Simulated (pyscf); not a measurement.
Structures and frequencies: ωB97X-D3(BJ)/def2-SVP in PySCF.

Q: Estimate the classical barrier height and the reaction energy of H₂N–InH–OH + hydrogen (H₂) → H₂N–InH₂ + water (H₂O) at ωB97M-D3(BJ)/def2-TZVP. The step runs on the singlet surface, breaks In–O, H–H and forms H–In, H–O; take the separated reactants as zero.

A: ΔE‡ = 19.3 kcal/mol, ΔE = +1.7 kcal/mol. Zero-point energy shifts the barrier by +2.2 kcal/mol. It is a four-centre exchange, with an imaginary mode of 1230i cm⁻¹. On the product side the descent ends in an adduct with a In–O contact, 10.8 kcal/mol under the separated species and 26.3 kcal/mol under the saddle at ωB97X-D3(BJ)/def2-TZVP. What is counted as broken (In–O) persists as a longer contact in the product adduct; parting that adduct is a step of its own. At the saddle there is also a short H–In contact that neither side keeps. One saddle was located; it need not be the lowest between these sides. Elements past Kr carry the def2 core potentials, without spin-orbit coupling.
